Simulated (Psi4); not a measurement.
# CAM-B3LYP/6-31G(d) (spherical functions) run of C6H12 (3-methyl-1-pentene)

What is the vertical singlet–triplet gap of C6H12 (3-methyl-1-pentene) at CAM-B3LYP/6-31G* (spherical functions)? 

The results are computed with Psi4 1.11.

**1. The molecule**

C6H12: 18 atoms, total charge 0, spin state singlet. As SMILES, `C=CC(C)CC`. The shape is that of a PBE0-D4/def2-TZVP optimisation. This is one conformer, not always the lowest.

Some bond lengths: C1–C2 1.325 Å, C2–C3 1.495 Å, C3–C4 1.526 Å, C3–C5 1.531 Å, C5–C6 1.518 Å, C1–H7 1.086 Å, C1–H8 1.084 Å, C2–H9 1.091 Å, C3–H10 1.098 Å, C4–H11 1.092 Å, C4–H12 1.094 Å, C4–H13 1.093 Å, C5–H14 1.096 Å, C5–H15 1.097 Å, C6–H16 1.094 Å, C6–H17 1.092 Å. Some angles: C1–C2–C3 125.7°, C2–C3–C4 110.3°, C2–C3–C5 111.2°, C4–C3–C5 110.6°, C3–C5–C6 113.9°, C1–C2–H9 119.0°, C3–C2–H9 115.3°, C2–C1–H7 121.3°, C2–C1–H8 121.7°, C2–C3–H10 108.0°.

**2. Energy and forces at CAM-B3LYP/6-31G(d) (spherical functions)**

File input.inp:

```
memory 2.2 GB

molecule {
  C     -1.315800     1.817470    -0.694280
  C     -0.840960     0.980370     0.216650
  C     -0.391010    -0.422800    -0.038270
  C     -1.240690    -1.404020     0.763640
  C      1.092980    -0.596620     0.296430
  C      2.020100     0.230750    -0.575050
  H     -1.407880     1.524930    -1.736020
  H     -1.631100     2.821870    -0.435860
  H     -0.763320     1.313470     1.252510
  H     -0.526320    -0.633760    -1.106880
  H     -2.298220    -1.313410     0.507490
  H     -1.139200    -1.216750     1.837070
  H     -0.927980    -2.434320     0.574710
  H      1.345170    -1.658490     0.200800
  H      1.246470    -0.342550     1.352600
  H      1.905100    -0.034220    -1.630080
  H      3.066080     0.070280    -0.304280
  H      1.806590     1.297830    -0.481200
  units angstrom
  symmetry c1
}

set globals {
  basis 6-31G*
  reference rks
  puream true
  e_convergence 1e-09
  d_convergence 1e-08
  scf_type pk
  dft_radial_points 99
  dft_spherical_points 590
}

e_tot = gradient('cam-b3lyp')
print_variables()
```

Started as:

```console
$ psi4 input.inp input.out -n 1
```

input.out:

```text
[...]
  Running in c1 symmetry.
[...]
  Nuclear repulsion =  240.732335632275181
[...]
  Multiplicity = 1
[...]
  Nalpha       = 24
  Nbeta        = 24
[...]
    Number of basis functions: 108
[...]
   @RKS iter   1:  -235.36044488049146   -6.14517e-01   7.07005e-03 DIIS/ADIIS
[...]
   @RKS iter  11:  -235.68820072364619   -1.53761e-11   8.48900e-09 DIIS
[...]
    Orbital Energies [Eh]
    ---------------------
    Doubly Occupied:
       1A    -10.250473     2A    -10.247416     3A    -10.241107
       4A    -10.237380     5A    -10.234618     6A    -10.229789
       7A     -0.901199     8A     -0.826501     9A     -0.797154
      10A     -0.706201    11A     -0.664067    12A     -0.620442
      13A     -0.528765    14A     -0.519785    15A     -0.495668
      16A     -0.479761    17A     -0.475163    18A     -0.440286
      19A     -0.428449    20A     -0.404629    21A     -0.393095
      22A     -0.381544    23A     -0.376538    24A     -0.309166
[...]
  @RKS Final Energy:  -235.68820072364619
   => Energetics <=
    Nuclear Repulsion Energy =            240.7323356322751806
    One-Electron Energy =                -792.4653487790121744
    Two-Electron Energy =                 342.5405560901656372
    DFT Exchange-Correlation Energy =     -26.4957436670748407
    Empirical Dispersion Energy =           0.0000000000000000
    VV10 Nonlocal Energy =                  0.0000000000000000
    Total Energy =                       -235.6882007236461902
[...]
 Multipole Moments:
 ------------------------------------------------------------------------------------
     Multipole            Electronic (a.u.)      Nuclear  (a.u.)        Total (a.u.)
 ------------------------------------------------------------------------------------
 L = 1.  Multiply by 2.5417464519 to convert [e a0] to [Debye]
 Dipole X            :         -1.5975058            1.6262853            0.0287795
 Dipole Y            :          1.3680451           -1.4571433           -0.0890982
 Dipole Z            :         -0.0260809            0.0743413            0.0482604
 Magnitude           :                                                    0.1053366
[...]
  -Total Gradient:
     Atom            X                  Y                   Z
    ------   -----------------  -----------------  -----------------
       1        0.000781116367    -0.001323157313     0.001426562764
       2        0.000553592226    -0.002615822556    -0.002502777226
       3       -0.000160857930     0.001172360684     0.002447169370
       4        0.001219539109     0.001700117925    -0.000913314360
       5       -0.000271779615     0.002243411096    -0.002031848713
       6       -0.002057271488    -0.001666868318     0.001415987863
       7        0.000372376012    -0.000267172382     0.001084515093
       8        0.000522276549    -0.001275405883     0.000279308871
       9       -0.000046876070    -0.000156463589    -0.000866468593
      10        0.000124321331     0.000496583473     0.000792476728
      11        0.001406191018     0.000044873496     0.000186790702
      12        0.000067482510     0.000012936713    -0.001388138062
[...]
```


**3. The triplet: the energy at UCAM-B3LYP/6-31G(d) (spherical functions)**

File run.py:

```python
import psi4

psi4.set_memory('2200 MB')
psi4.set_num_threads(1)
psi4.set_output_file('output.dat', False)

mol = psi4.geometry("""
0 3
C     -2.48650163     3.43452054    -1.31199905
C     -1.58918408     1.85263080     0.40940916
C     -0.73890181    -0.79897621    -0.07231982
C     -2.34456431    -2.65321327     1.44307046
C      2.06543286    -1.12744840     0.56017152
C      3.81743574     0.43605430    -1.08668701
H     -2.66050762     2.88170006    -3.28060235
H     -3.08233228     5.33256146    -0.82365603
H     -1.44246575     2.48209857     2.36690087
H     -0.99460065    -1.19763283    -2.09170005
H     -4.34300637    -2.48198519     0.95901711
H     -2.15277600    -2.29932426     3.47155917
H     -1.75362805    -4.60019810     1.08604450
H      2.54200289    -3.13409188     0.37945701
H      2.35548692    -0.64732568     2.55604356
H      3.60011724    -0.06466643    -3.08040476
H      5.79405148     0.13280995    -0.57500587
H      3.41396032     2.45254326    -0.90933621
units bohr
symmetry c1
""")

psi4.set_options({
    'basis': '6-31G*',
    'reference': 'uks',
    'puream': True,
    'e_convergence': 1e-09,
    'd_convergence': 1e-08,
    'scf_type': 'pk',
    'dft_radial_points': 99,
    'dft_spherical_points': 590,
    'maxiter': 100,
})

result, w = psi4.energy('cam-b3lyp', return_wfn=True)
psi4.oeprop(w, 'DIPOLE', 'MULLIKEN_CHARGES', 'MAYER_INDICES')
print(f'cam-b3lyp energy: {result:.10f} Eh')
```

Started as:

```console
$ python run.py
```

output.dat (excerpt; [...] marks lines left out):

```text
[...]
  Running in c1 symmetry.
[...]
  Nuclear repulsion =  240.732335785004068
[...]
  Multiplicity = 3
[...]
  Nalpha       = 25
  Nbeta        = 23
[...]
    Number of basis functions: 108
[...]
   @UKS iter   1:  -235.19138969307775   -4.45462e-01   6.99338e-03 ADIIS/DIIS
[...]
   @UKS iter  15:  -235.52200237605902   -3.66640e-12   3.99671e-09 DIIS
[...]
   @S^2 Observed:                2.006743392E+00
[...]
  @UKS Final Energy:  -235.52200237605902
   => Energetics <=
    Nuclear Repulsion Energy =            240.7323357850040679
    One-Electron Energy =                -792.2468004195843605
    Two-Electron Energy =                 342.5320750622706782
    DFT Exchange-Correlation Energy =     -26.5396128037494634
    Empirical Dispersion Energy =           0.0000000000000000
    VV10 Nonlocal Energy =                  0.0000000000000000
    Total Energy =                       -235.5220023760590209
  UHF NO Occupations:
  HONO-2 :   23  A 1.9985681
  HONO-1 :   24  A 1.0000000
[...]
 Multipole Moments:
 ------------------------------------------------------------------------------------
     Multipole            Electronic (a.u.)      Nuclear  (a.u.)        Total (a.u.)
 ------------------------------------------------------------------------------------
 L = 1.  Multiply by 2.5417464519 to convert [e a0] to [Debye]
 Dipole X            :         -1.6040390            1.6262853            0.0222462
 Dipole Y            :          1.4164882           -1.4571433           -0.0406550
 Dipole Z            :         -0.0535216            0.0743413            0.0208196
 Magnitude           :                                                    0.0508054
[...]
  Mulliken Charges: (a.u.)
   Center  Symbol    Alpha    Beta     Spin     Total
       1     C     3.72441  2.61335  1.11106 -0.33776
       2     C     3.55991  2.51750  1.04241 -0.07740
       3     C     3.00787  3.09513 -0.08725 -0.10300
       4     C     3.23803  3.20038  0.03764 -0.43841
       5     C     3.13954  3.09877  0.04077 -0.23831
       6     C     3.22507  3.21891  0.00616 -0.44398
       7     H     0.39977  0.45613 -0.05636  0.14410
       8     H     0.39846  0.45557 -0.05711  0.14598
       9     H     0.41198  0.46664 -0.05467  0.12138
      10     H     0.44200  0.44047  0.00152  0.11753
      11     H     0.42632  0.42750 -0.00118  0.14618
[...]
```

Standard output:

```text
cam-b3lyp energy: -235.5220023761 Eh
```


**4. What came out**

At CAM-B3LYP/6-31G* (spherical functions):

```
                                        quantity          value
                           singlet: total energy  -235.68820 Eh
                          singlet: dipole moment         0.27 D
                            singlet: HOMO energy       -8.41 eV
                            singlet: LUMO energy        2.22 eV
                          singlet: HOMO–LUMO gap       10.63 eV
               singlet: largest force on an atom     0.188 eV/Å
                           triplet: total energy  -235.52200 Eh
                          triplet: dipole moment         0.13 D
     triplet: HOMO energy (highest over α and β)       -3.94 eV
      triplet: LUMO energy (lowest over α and β)       -2.28 eV
                                   triplet: ⟨S²⟩          2.007
vertical energy of the triplet above the singlet       4.522 eV
```

**Reading.** At this shape the triplet lies 4.52 eV (104 kcal/mol) above the singlet.

Timing: of two timed runs behind this (inputs of 18 atoms), the shorter needed 51 s of wall time and the longer 67 s, on one thread of Intel Xeon 6975P-C (Granite Rapids). The hosts were shared with other jobs.
